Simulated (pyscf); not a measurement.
**Routes from hydrogen chloride (HCl) + F–Ga(Cl)–Cl**

Candidate steps break at most two bonds and form at most two. Each was searched with GFN2-xTB (tblite) first. Optimised with ωB97X-D3(BJ)/def2-SVP in PySCF. Energies: ωB97M-D3(BJ)/def2-TZVP, kJ/mol, from the separated reactants, singlet surface; ΔG‡ with ideal gas, 1 atm, RRHO with modes under 100 cm⁻¹ raised to 100, one conformer, R ln 2 for chiral ones without a mode under 150 cm⁻¹.

```tsv
products	type	ΔE‡	ΔE	ΔG‡ 298 K	ΔG‡ 900 K	ν‡ (cm⁻¹)
Cl–Ga(Cl)–Cl + HF	four-centre exchange	-21.3	-29.8	19.0	106.5	465i
F–Cl + Cl–GaH–Cl	four-centre exchange	478.1	+357.4	512.9	594.1	1157i
```

Row 1: On the reactant side the descent ends in an adduct with a Cl–Ga contact, 48.5 kJ/mol under the separated species and 15.6 kJ/mol under the saddle at ωB97X-D3(BJ)/def2-TZVP. On the product side the descent ends in an adduct with a F–Ga contact, 45.5 kJ/mol under the separated species and 50.9 kJ/mol under the saddle at ωB97X-D3(BJ)/def2-TZVP. Row 2: On the reactant side the descent ends in an adduct with a Cl–Ga contact, 45.2 kJ/mol under the separated species and 527.0 kJ/mol under the saddle at ωB97X-D3(BJ)/def2-TZVP. On the product side the descent ends in a complex, 19.4 kJ/mol under the separated species and 140.0 kJ/mol under the saddle at ωB97X-D3(BJ)/def2-TZVP. 

Plain bond fissions and candidates not yet searched are not listed, and one of them may be faster. Each barrier is that of the saddle found; lower ones may exist. A restricted solution here is unstable towards spin polarisation, so biradical character is likely and single-reference numbers are less safe. Elements up to Kr have no core potential and no relativistic terms here.
